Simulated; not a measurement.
Consider the hydrogenolysis of a C–C bond: `C=C(F)C#CC` + H₂ → `C#CC` + `C=CF`.

Calculated with an electronic-structure code (gas phase, PBE0-D4/def2-TZVP geometries, no zero-point term in ΔE). CCSD(T)/CBS is the MP2 limit (def2-TZVPP, def2-QZVPP) plus CCSD(T) − MP2 in def2-TZVPP, frozen cores. This one scheme is used for every species. Functionals use def2-TZVPP.

`C=C(F)C#CC`:

Cartesian coordinates in Å:
```
C -1.350 2.123 0.444
C -1.330 0.801 0.548
F -2.380 0.158 1.090
C -0.286 -0.063 0.138
C 0.594 -0.809 -0.206
C 1.653 -1.704 -0.620
H -2.204 2.690 0.791
H -0.507 2.639 0.008
H 2.588 -1.467 -0.106
H 1.392 -2.740 -0.391
H 1.829 -1.629 -1.696
```

H₂:

Cartesian coordinates in Å:
```
H -0.044 -0.370 -0.004
H 0.044 0.370 0.004
```

`C#CC`:

Cartesian coordinates in Å:
```
C 0.982 1.067 -0.889
C 0.289 0.314 -0.262
C -0.548 -0.595 0.496
H 1.596 1.734 -1.445
H -1.568 -0.211 0.576
H -0.592 -1.576 0.016
H -0.158 -0.732 1.507
```

`C=CF`:

Z-matrix (Å, degrees):
```
C
C 1 1.316
H 1 1.081 2 119.2
H 1 1.082 2 121.6 3 -180.0
F 2 1.336 1 122.3 3 180.0
H 2 1.084 1 125.7 3 0.0
```

CCSD(T)/CBS gives -7.4 kcal/mol.

Problem. Another level gave -6.0 kcal/mol. Which?
A. MP2/def2-TZVPP
B. HF/def2-TZVPP
C. ωB97X-V/def2-TZVPP
D. PBE0/def2-TZVPP

Solution. D. PBE0 -6.0, ωB97X-V -7.4, MP2/def2-TZVPP -5.0, HF/def2-TZVPP -13.0 kcal/mol.

Largest T1 diagnostic among the species: 0.012.

The D4 term adds +1.8 kcal/mol with B3LYP and +1.0 kcal/mol with PBE0; it sums over pairs of atoms, weighted by their polarisabilities, and B3LYP, whose exchange is more repulsive, gets the larger term. In def2-TZVPP, CCSD(T) changes the Hartree–Fock value by +5.7 kcal/mol (the triples alone add +1.6 kcal/mol) and MP2 changes it by +8.0 kcal/mol.

B3LYP here is the variant with VWN-RPA as its local correlation; programs differ in this.

CCSD(T)/CBS has its own doubt, a few kJ/mol and more with outer-core shells, so smaller differences from it don't rank the levels.

Wall times of runs on species here (2 to 11 atoms): CCSD(T)/def2-QZVPP single point, 0.15 s on 2 threads; PBE0-D4/def2-TZVPP single point (4 runs), 0.05 to 2.6 s each on 2 to 4 threads; wB97X-V/def2-TZVPP single point (4 runs), 0.15 to 7 s each on 2 to 4 threads; CCSD(T)/def2-TZVPP single point (4 runs), 0.1 s to 3.5 min each on 2 to 4 threads; MP2/def2-QZVPP single point (2 runs), 5.5 to 25 s each on 2 to 4 threads; PBE0-D4/def2-TZVP vibrational analysis (3 runs), 0.15 to 30 s each on 2 to 4 threads. The processor was Arm Neoverse V1 (where recorded). Some hosts were shared, so the times are rough. The program was a development build.
